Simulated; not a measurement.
The inner images of a band of CH4OS2 (8 atoms, charge 0, multiplicity 1) are given out of order.

Computed with an electronic-structure code, RKS B3LYP-D4/6-31G*.

Image 0:

```xyz
8
Properties=species:S:1:pos:R:3
C -0.418 1.143 -0.521
S 0.306 0.761 1.125
S 1.430 -0.926 0.799
O 0.386 -2.251 0.990
H 0.366 1.255 -1.272
H -0.953 2.091 -0.410
H -1.127 0.370 -0.823
H 0.010 -2.443 0.112
```

Image 6:

```xyz
8
Properties=species:S:1:pos:R:3
C -0.408 1.233 -0.550
S 0.194 0.619 1.075
S 1.373 -0.983 0.564
O 0.311 -2.281 0.303
H 0.431 1.521 -1.185
H -1.031 2.109 -0.342
H -1.010 0.465 -1.039
H 0.139 -2.682 1.174
```

Question: Put them in order from the first end to the last, with their energies above the first end.
A.
```xyz
8
Properties=species:S:1:pos:R:3
C -0.423 1.202 -0.542
S 0.334 0.765 1.075
S 1.385 -0.965 0.773
O 0.293 -2.248 1.043
H 0.341 1.359 -1.306
H -0.964 2.139 -0.371
H -1.131 0.434 -0.857
H 0.166 -2.686 0.184
```
B.
```xyz
8
Properties=species:S:1:pos:R:3
C -0.410 1.236 -0.526
S 0.281 0.740 1.107
S 1.311 -0.945 0.612
O 0.046 -2.113 0.498
H 0.392 1.406 -1.249
H -0.968 2.164 -0.367
H -1.086 0.459 -0.887
H 0.433 -2.947 0.814
```
C.
```xyz
8
Properties=species:S:1:pos:R:3
C -0.417 1.233 -0.528
S 0.342 0.762 1.080
S 1.331 -0.953 0.651
O 0.026 -2.098 0.738
H 0.353 1.400 -1.284
H -0.968 2.161 -0.349
H -1.108 0.453 -0.851
H 0.441 -2.958 0.542
```
D.
```xyz
8
Properties=species:S:1:pos:R:3
C -0.420 1.223 -0.539
S 0.351 0.774 1.065
S 1.350 -0.963 0.725
O 0.122 -2.157 0.947
H 0.342 1.389 -1.303
H -0.968 2.154 -0.359
H -1.119 0.446 -0.852
H 0.341 -2.866 0.317
```
E.
```xyz
8
Properties=species:S:1:pos:R:3
C -0.409 1.237 -0.532
S 0.204 0.693 1.114
S 1.319 -0.947 0.590
O 0.186 -2.193 0.326
H 0.428 1.418 -1.211
H -0.973 2.162 -0.383
H -1.067 0.470 -0.944
H 0.312 -2.841 1.040
```

Answer: A (+0.046 eV), D (+0.181 eV), C (+0.253 eV), B (+0.173 eV), E (+0.009 eV).

Run time: 73 s on 1 thread of Intel(R) Xeon(R) 6975P-C (Granite Rapids), with other jobs on the host, peak memory 0.16 GiB.
